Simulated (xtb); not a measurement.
The xtb input:
```
$ xtb mol.xyz --gfn 2 --chrg 0 --uhf 2 --json

# file mol.xyz
13

O      2.25929320    -0.29892068    -0.28712446
C      0.92244864    -0.11050524    -0.11205138
C      0.05727731    -1.12549274    -0.50891663
C     -1.30520280    -0.96955503    -0.34668122
C     -1.81889765     0.19127970     0.20900119
C     -0.95832694     1.20012836     0.60342332
C      0.40838273     1.05388413     0.44525121
H      2.74204289     0.47491188     0.02742443
H      0.47387468    -2.02215763    -0.93948404
H     -1.97160197    -1.76074735    -0.65658382
H     -2.88462060     0.30834032     0.33369615
H     -1.34920352     2.10862118     1.03755651
H      1.08107514     1.84396194     0.75422755
```

Q: Predict the total energy from GFN2-xTB (xtb).

A: -19.7856 Eh

Q: What partial charges in atom order does GFN2-xTB give?

A: O1 -0.34, C2 0.15, C3 -0.06, C4 -0.06, C5 -0.01, C6 -0.05, C7 -0.08, H8 0.31, H9 0.04, H10 0.03, H11 0.03, H12 0.02, H13 0.02
